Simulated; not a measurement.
in.yaml

```yaml
crystal:
  periodic: [false, false, false]
  atoms:
    - {symbol: B, position_ang: [0.000000, 0.000000, 0.000000]}
    - {symbol: S, position_ang: [0.000000, 0.000000, 1.703300]}
basis:
  gaussian: {orbitals: cc-pVDZ}
total_charge: 1
correlation: {active_space: {window: {electrons: 2, orbitals: 2}, states: [{multiplicity: 1, irrep: T2g, weights: [1]}]}}
```

```sh
$ dft run in.yaml --threads 1 --pin off --events-out ev --progress --plain --max-ram 2393MiB
```

One thing in this input was set wrong on purpose, beside settings that are merely unusual. What is the gravest fault, and what does the program do?

Irrep not in the group. How the run ends: stopped by an error.
```
582 factors; integrals over basis functions are off by at most 1.6e-7 eV
mean field evaluation 1: about -11472.2970 eV, gradient 2.9e1 eV
mean field evaluation 2: about -11472.3069 eV, gradient 2.9e1 eV
mean field evaluation 4: about -11475.8568 eV, gradient 1.6e0 eV
mean field evaluation 8: about -11475.9016 eV, gradient 1.8e-1 eV
mean field evaluation 16: about -11473.0525 eV, gradient 2.4e-1 eV
mean field evaluation 32: about -11475.5899 eV, gradient 3.5e0 eV
mean field -11475.90230139 eV, -421.7316309302 hartree, gradient 1.5e-6 eV, S^2 0.000000; 7 other end points of the search recorded, 0 dependent functions left out
reference -11475.90230139 eV, -421.7316309302 hartree; 10, 10 occupied and 22, 22 virtual orbitals, 582 factors
Error: the irrep T2g is not accepted for these orbitals, which take A1, B1, B2, A2, or 1 to 4
```

Cost: the calculation behind this (2 atoms in its input) lasted 0.3 s of wall time on one thread of Arm Neoverse V2. The host was shared with other jobs. The program was a development build.
